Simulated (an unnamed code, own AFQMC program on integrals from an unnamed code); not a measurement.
**Breaking Ga2–Cl3 in CH6ClGaOSi, singlet**

```xyz
11

C    -1.1430    1.7627    0.2701
Ga    0.1872    0.8977   -0.8538
Cl    1.0544    1.8330   -2.5815
O     0.8382   -0.7299   -0.5832
Si    0.8292   -2.0883    0.3541
H    -0.6530    2.5416    0.8744
H    -1.9070    2.2463   -0.3555
H    -1.6194    1.0359    0.9428
H    -0.2014   -1.9906    1.4400
H     2.1648   -2.2799    0.9956
H     0.5155   -3.2854   -0.4821
```

Products: CH6GaOSi (doublet; CH3–Ga–O–SiH3) and Cl (doublet), each relaxed with PBE0/def2-SVP like the molecule; electronic energies without zero-point terms. Determinants: RHF, UHF and UHF in that order.

Basis def2-SVP. Noble-gas cores (and the filled d shells of Ga–Kr and In–Xe) are frozen. The unnamed code and our own AFQMC program on the same integrals; the CISD trial comes from CCSD amplitudes, and released means the phaseless constraint is let go. Uncertainties: one standard error, sampling alone. No spin–orbit coupling. The errors of all members are added in quadrature.

No full CI on the walks' own integrals is used here. The released AFQMC energy serves as the reference, which it does only where one determinant dominates, the energy is flat over the last release times and near the phaseless one (40 meV or 2 meV an electron, half that with transition metals). On small molecules, where full CI could be run and the noise was under 10 meV, such values lay within 10 meV of it in 19 cases of 20, a flattering rate, since the rule was set on those same cases; what remains of the bias isn't in the error bar. Each member takes its own surest rung, up to full CI.

The best estimate is CCSD(T) at the basis-set limit (CBS: def2-TZVPP and def2-QZVPP, with their diffuse functions for anions and beside diffuse sets, MP2 extrapolated, CCSD(T) minus MP2 from TZVPP) plus the step from CCSD(T) to AFQMC with the constraint released in def2-SVP. Rows without CBS are in def2-SVP, the functionals in def2-TZVP; B2PLYP and the wave-function rows carry a basis error of their own. Core correlation and relativity beyond core potentials are missing, and ± holds the sampling alone.

Cautions: inner d shell frozen; no relativity below Rb; no spin-orbit coupling; CH₆ClGaOSi (singlet): the released value is read at 0.90 1/Eh with a noise of 14 meV, more than in the cases checked (meV from the phaseless value at times in 1/Eh: 10 ± 9 at 0.21, 11 ± 6 at 0.42, 22 ± 11 at 0.63, 33 ± 14 at 0.90); CH₆GaOSi (doublet): the ph-AFQMC/CISD walk drifts between its halves (2.1 errors), the released value is read at 0.90 1/Eh with a noise of 14 meV, more than in the cases checked (meV from the phaseless value at times in 1/Eh: -14 ± 9 at 0.21, -12 ± 7 at 0.42, -16 ± 8 at 0.63, -11 ± 14 at 0.90).

| level | bond energy (eV) |
| --- | --- |
| PBE0 | 4.494 |
| HF | 3.604 |
| MP2 | 4.551 |

Q: From these cheaper values, estimate the bond energy at the level of the best estimate.

A: 4.655 ± 0.020 eV (best estimate, highest rung released AFQMC).

```json
{"level": "CCSD", "bond energy (eV)": "4.346", "error against the best estimate (eV)": "-0.309 ± 0.020"}
{"level": "CCSD(T)", "bond energy (eV)": "4.390", "error against the best estimate (eV)": "-0.264 ± 0.020"}
{"level": "ph-AFQMC/CISD", "bond energy (eV)": "4.416 ± 0.012", "error against the best estimate (eV)": "-0.238 ± 0.023"}
{"level": "released AFQMC", "bond energy (eV)": "4.369 ± 0.020", "error against the best estimate (eV)": "-0.286"}
{"level": "HF/CBS", "bond energy (eV)": "3.558", "error against the best estimate (eV)": "-1.097 ± 0.020"}
{"level": "MP2/CBS", "bond energy (eV)": "4.878", "error against the best estimate (eV)": "0.223 ± 0.020"}
{"level": "CCSD(T)/CBS", "bond energy (eV)": "4.675", "error against the best estimate (eV)": "0.020 ± 0.020"}
{"level": "PBE", "bond energy (eV)": "4.447", "error against the best estimate (eV)": "-0.207 ± 0.020"}
{"level": "r2SCAN", "bond energy (eV)": "4.522", "error against the best estimate (eV)": "-0.133 ± 0.020"}
{"level": "B3LYP", "bond energy (eV)": "4.280", "error against the best estimate (eV)": "-0.375 ± 0.020"}
{"level": "wB97M-V", "bond energy (eV)": "4.610", "error against the best estimate (eV)": "-0.044 ± 0.020"}
{"level": "B2PLYP", "bond energy (eV)": "4.445", "error against the best estimate (eV)": "-0.210 ± 0.020"}
```

Correlation beyond CCSD(T) changes it by less than twice the noise. Going to the basis-set limit adds 0.285 eV at CCSD(T). The perturbative (T) step is worth +0.045 eV.

Best estimates are given only where the step beyond CCSD(T) is under 0.3 eV and no member's determinant is very poor (T1 over 0.05, or 0.07 for open shells, ⟨S²⟩ too high by 0.3, two states mixed), so the hardest cases are missing from such tables.

The functionals ran in a triple-zeta set and keep a basis error of their own, a few kJ/mol for each bond in atomization energies and more for double hybrids, so close places among them and the extrapolated levels can swap.

Each member of a difference takes its own highest rung, so a best estimate needn't equal the limit plus the step of one row. Released energies are given only where the last usable release times agree within the noise; a slower fall can still hide under it.

Cost: timed runs behind this (inputs of 10 to 11 atoms), on AMD EPYC 7R13 (Zen 3). Of these: CCSD(T)/def2-SVP in the unnamed code (2 runs), 2.9 to 4.5 s each on one NVIDIA H100 GPU, with one thread; PBE/def2-SVP in the unnamed code (2 runs), 4 to 6 s each on one thread; PBE0/def2-SVP in the unnamed code (2 runs), 6 to 8 s each on one thread; B2PLYP/def2-SVP in the unnamed code (2 runs), 7 to 10 s each on one thread; wB97M-V/def2-SVP in the unnamed code (2 runs), 22 to 28 s each on one thread. Each time covers all that its run computed. The hosts and some GPUs were shared, so the times are rough. The unnamed code was a development build.
